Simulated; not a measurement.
Candidates: A-type hexagonal La₂O₃, spinel Na₂MoO₄, stishovite (SiO2), rutile TiO₂, spinel Na₂WO₄. Level: r²SCAN (PAW).

Spin–orbit coupling is left out, also for the solids with elements from indium on (A-type hexagonal La2O3, spinel Na2WO4); its size isn't shown.

The solid named is at each level's own relaxed cell; a reference phase can be a single point on another level's cell. The program's density-functional and Hartree–Fock values are scalar-relativistic unless marked +SOC, with PAW data made under PBE.

### Question
Order them by their formation enthalpy per atom (from the elements, static lattice at 0 K) at this level, most negative first.

### Answer
A-type hexagonal La₂O₃ (-3.682 eV/atom), rutile TiO₂ (-3.318 eV/atom), stishovite (SiO2) (-2.879 eV/atom), spinel Na₂WO₄ (-2.339 eV/atom), spinel Na₂MoO₄ (-2.239 eV/atom)

The program is a quantum-chemistry and plane-wave code.
